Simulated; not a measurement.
Results of LDA (PAW) for rock-salt YN.

Run with plane-wave cutoff 520 eV, 24×24×24 k mesh, scalar-relativistic PAW data made under PBE.

The cell has the measured lattice: a = 4.8770 Å, b = 4.8770 Å, c = 4.8770 Å, α = 90.00°, β = 90.00°, γ = 90.00°.

Problem. Give the computed Voigt–Reuss–Hill bulk modulus, Young modulus, elastic constant C11, Voigt–Reuss–Hill shear modulus (Hill average), elastic constant C12 and elastic constant C44.

Solution. 
- Voigt–Reuss–Hill bulk modulus = 157 GPa
- Young modulus = 295 GPa
- elastic constant C11 = 317 GPa
- Voigt–Reuss–Hill shear modulus (Hill average) = 124 GPa
- elastic constant C12 = 76.9 GPa
- elastic constant C44 = 127 GPa

Note: the cell isn't this level's own, so it is under some stress, which shifts stiffness and frequencies.

Elastic constants are with the ions relaxed.

Computed values are for the static lattice.

The program is a quantum-chemistry and plane-wave code.
